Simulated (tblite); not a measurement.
Input of a run (GFN2-xTB geometry optimisation, gas phase (tblite 0.8.0)), started from a force field or distance geometry:
```
{"job": {"kind": "relax", "xc": "GFN2-xTB", "basis": "xTB"}, "charge": 0, "multiplicity": 2}
C      2.110600     0.012700     0.108100
C      0.650300    -0.306000     0.442200
C     -0.173800    -0.583500    -0.795300
C     -1.578700    -0.255700    -0.314200
C     -1.336500     0.969200     0.563200
N     -0.003500     0.812800     1.142700
H      2.569200    -0.812700    -0.433600
H      2.692700     0.204900     1.021600
H      2.182700     0.907900    -0.517400
H      0.636600    -1.205400     1.094300
H      0.087100     0.092300    -1.622300
H     -0.088500    -1.613100    -1.152700
H     -1.969100    -1.087200     0.315400
H     -2.281800    -0.077100    -1.120500
H     -2.124100     1.077400     1.314300
H     -1.380700     1.872400    -0.057300
```

Output (eV, eV/Å):
```
step      E/eV     max force
  0    -507.74383    1.563
  1    -507.82304    0.599
  2    -507.85022    0.454
  3    -507.86938    0.426
  4    -507.88962    0.338
  5    -507.89632    0.172
  6    -507.90050    0.143
  7    -507.90381    0.138
  8    -507.90612    0.105
  9    -507.90739    0.083
 10    -507.90825    0.071
 11    -507.90904    0.078
 12    -507.90985    0.094
 13    -507.91075    0.101
 14    -507.91182    0.094
 15    -507.91292    0.071
 16    -507.91379    0.071
 17    -507.91442    0.071
 18    -507.91497    0.057
 19    -507.91555    0.059
 20    -507.91609    0.061
 21    -507.91654    0.057
 22    -507.91696    0.053
 23    -507.91738    0.067
 24    -507.91775    0.047
 25    -507.91803    0.042
 26    -507.91824    0.042
 27    -507.91848    0.050
 28    -507.91879    0.051
 29    -507.91912    0.044
 30    -507.91944    0.046
 31    -507.91975    0.056
 32    -507.92009    0.069
 33    -507.92043    0.051
 34    -507.92074    0.046
 35    -507.92102    0.055
 36    -507.92134    0.062
 37    -507.92168    0.062
 38    -507.92195    0.035
 39    -507.92210    0.023
 40    -507.92217    0.019
 41    -507.92223    0.020
 42    -507.92228    0.016
 43    -507.92231    0.013
 44    -507.92234    0.013
 45    -507.92236    0.014
 46    -507.92237    0.008
```

Summarise the run.

The energy falls by 0.179 eV over 46 L-BFGS steps, the largest force on an atom goes from 1.56 to 0.008 eV/Å, and the atoms move by 0.109 Å rms after alignment. The bond that changes most is C2–N6 (ends: carbon bonded to 2 C, N and H; nitrogen bonded to 2 C), which shortens by 0.058 Å. Bonds longer at the end by more than 0.005 Å: 4 of 16; shorter: 7. Among the angles that change most is N6–C5–H15, from 113.3° to 109.7°. The energy never rose by more than 1e-5 eV on the way. The first step brought 44 % of the lowering.

What are the final bond lengths?

C1–C2 1.530 Å, C2–C3 1.545 Å, C3–C4 1.527 Å, C4–C5 1.539 Å, C5–N6 1.410 Å, C2–N6 1.416 Å, C1–H7 1.087 Å, C1–H8 1.086 Å, C1–H9 1.087 Å, C2–H10 1.106 Å, C3–H11 1.092 Å, C3–H12 1.088 Å, C4–H13 1.091 Å, C4–H14 1.088 Å, C5–H15 1.096 Å, C5–H16 1.102 Å. Numbering counts from 1 in the input's order; the species is `C[C@@H]1CCC[N]1` [radical].

Time: 0.33 s wall. Hardware: Intel Xeon Platinum 8488C, one thread, no GPU, shared host with 96 logical CPUs at a one-minute load of 120.

Its GFN2-xTB frequencies are all real (lowest 110 cm⁻¹).

One conformer stands for the species.

These are computed values.
